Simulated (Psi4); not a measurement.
# PH3 (phosphine): wB97M-V/6-31G(d) (spherical functions, sweep point 5)

What is the vertical ionisation energy of PH3 (phosphine) at wB97M-V/6-31G* (spherical functions, sweep point 5)? 

Program for the calculation: Psi4 1.11.

4 further runs of the same task are left out: 4 set aside as unsound or not needed.

### Step 1. The system as given

PH3 has 4 atoms, charge 0, and is taken as a singlet. As SMILES, `P`. The coordinates come from a PBE0-D4/def2-TZVP relaxation.

Bond lengths: P1–H2 1.420 Å, P1–H3 1.420 Å, P1–H4 1.420 Å. Angles: H2–P1–H3 93.1°, H2–P1–H4 93.1°, H3–P1–H4 93.1°.

### Step 2. A single-point energy at wB97M-V/6-31G(d) (spherical functions, sweep point 5)

input.in

```
memory 1.6 GB

molecule {
  0 1
  P      0.346000    -0.326500    -0.332800
  H      0.630900    -0.034000     1.027000
  H     -1.005500    -0.663000    -0.057200
  H      0.028700     1.023500    -0.636900
  symmetry c1
}

set basis 6-31G*
set puream true
set scf_type pk
set dft_radial_points 75
set dft_spherical_points 302

energy('wb97m-v')
```

The run is started by

```
$ psi4 -n 1 input.in input.out
```

input.out, cut to the lines that bear on the results:

```text
[...]
  Running in c1 symmetry.
[...]
  Nuclear repulsion =   17.542621841641523
[...]
  Multiplicity = 1
[...]
  Nalpha       = 9
  Nbeta        = 9
[...]
    Number of basis functions: 24
[...]
   @RKS iter   1:  -343.05340533981888   -3.19937e-01   6.95821e-03 DIIS/ADIIS
[...]
   @RKS iter   6:  -343.07843881244514   -2.61712e-08   9.07171e-07 DIIS
[...]
    Orbital Energies [Eh]
    ---------------------
    Doubly Occupied:
       1A    -77.359498     2A     -6.718757     3A     -4.830338
       4A     -4.830338     5A     -4.826338     6A     -0.762120
       7A     -0.479001     8A     -0.478966     9A     -0.364799
[...]
  @RKS Final Energy:  -343.07843881244514
   => Energetics <=
    Nuclear Repulsion Energy =             17.5426218416415232
    One-Electron Energy =                -508.4593181217387610
    Two-Electron Energy =                 166.1721725401020251
    DFT Exchange-Correlation Energy =     -18.4093521447094410
    Empirical Dispersion Energy =           0.0000000000000000
    VV10 Nonlocal Energy =                  0.0754370722595442
    Total Energy =                       -343.0784388124450857
[...]
 Multipole Moments:
 ------------------------------------------------------------------------------------
     Multipole            Electronic (a.u.)      Nuclear  (a.u.)        Total (a.u.)
 ------------------------------------------------------------------------------------
 L = 1.  Multiply by 2.5417464519 to convert [e a0] to [Debye]
 Dipole X            :          1.0030350           -1.2197313           -0.2166963
 Dipole Y            :         -0.9465355            1.1510724            0.2045369
 Dipole Z            :         -0.9649850            1.1733711            0.2083861
 Magnitude           :                                                    0.3636171
[...]
```

Run time: 28 s. Hardware: 1 thread of Intel Xeon Platinum 8259CL at 2.50GHz (Skylake/Cascade Lake), shared host; peak memory 0.36 GiB.

### Step 3. The doublet cation

calc.dat

```
memory 1.6 GB

molecule geom {
  1 2
  P      0.346000    -0.326500    -0.332800
  H      0.630900    -0.034000     1.027000
  H     -1.005500    -0.663000    -0.057200
  H      0.028700     1.023500    -0.636900
  symmetry c1
}

set {
  basis 6-31G*
  reference uks
  puream true
  scf_type pk
  dft_radial_points 75
  dft_spherical_points 302
  maxiter 150
}

energy_value, wavefunction = energy("wb97m-v", return_wfn=True)
```

The run is started by

```
$ psi4 -i calc.dat -o calc.out -n 1
```

calc.out:

```text
[...]
  Running in c1 symmetry.
[...]
  Nuclear repulsion =   17.542621841641523
[...]
  Multiplicity = 2
[...]
  Nalpha       = 9
  Nbeta        = 8
[...]
    Number of basis functions: 24
[...]
   @UKS iter   1:  -342.67331579932380    6.01528e-02   5.29358e-03 ADIIS/DIIS
[...]
   @UKS iter   8:  -342.69087941498526   -9.00002e-09   7.70684e-07 DIIS
[...]
   @S^2 Observed:                7.510511430E-01
[...]
    Orbital Energies [Eh]
    ---------------------
    Alpha Occupied:
       1A    -77.722615     2A     -7.079330     3A     -5.196833
       4A     -5.187910     5A     -5.187910     6A     -1.085862
       7A     -0.780596     8A     -0.780558     9A     -0.720716
    Alpha Virtual:
      10A     -0.173781    11A     -0.173760    12A     -0.061723
      13A      0.099398    14A      0.103054    15A      0.103064
      16A      0.206459    17A      0.406868    18A      0.408046
      19A      0.408046    20A      0.469915    21A      0.469919
      22A      0.740103    23A      0.905389    24A      0.905452
[...]
  @UKS Final Energy:  -342.69087941498526
   => Energetics <=
    Nuclear Repulsion Energy =             17.5426218416415232
    One-Electron Energy =                -502.3892393234259544
    Two-Electron Energy =                 160.3477460234452678
    DFT Exchange-Correlation Energy =     -18.2643438815710013
    Empirical Dispersion Energy =           0.0000000000000000
    VV10 Nonlocal Energy =                  0.0723359249249188
    Total Energy =                       -342.6908794149852611
[...]
 Multipole Moments:
 ------------------------------------------------------------------------------------
     Multipole            Electronic (a.u.)      Nuclear  (a.u.)        Total (a.u.)
 ------------------------------------------------------------------------------------
 L = 1.  Multiply by 2.5417464519 to convert [e a0] to [Debye]
 Dipole X            :          1.1026691           -1.2197313           -0.1170622
 Dipole Y            :         -1.0405842            1.1510724            0.1104882
 Dipole Z            :         -1.0607728            1.1733711            0.1125984
 Magnitude           :                                                    0.1964423
[...]
```

It took 37 s on 1 thread of Intel Xeon Platinum 8259CL at 2.50GHz (Skylake/Cascade Lake), shared host; peak memory 0.36 GiB.

### Step 4. Outcome

Level: wB97M-V/6-31G* (spherical functions, sweep point 5).

| quantity | value |
| --- | --- |
| singlet PH3: total energy | -343.07844 Eh |
| singlet PH3: dipole moment | 0.92 D |
| singlet PH3: HOMO energy | -9.93 eV |
| singlet PH3: LUMO energy | 3.15 eV |
| singlet PH3: HOMO–LUMO gap | 13.08 eV |
| doublet cation: total energy | -342.69088 Eh |
| doublet cation: HOMO energy (highest over α and β) | -19.61 eV |
| doublet cation: LUMO energy (lowest over α and β) | -11.05 eV |
| doublet cation: ⟨S²⟩ | 0.751 |
| vertical ionisation energy (to the doublet cation) | 10.546 eV |

Removing an electron at fixed nuclei costs 10.55 eV (1018 kJ/mol). The negative HOMO energy of the first species, 9.93 eV, lies 0.62 eV below that difference.
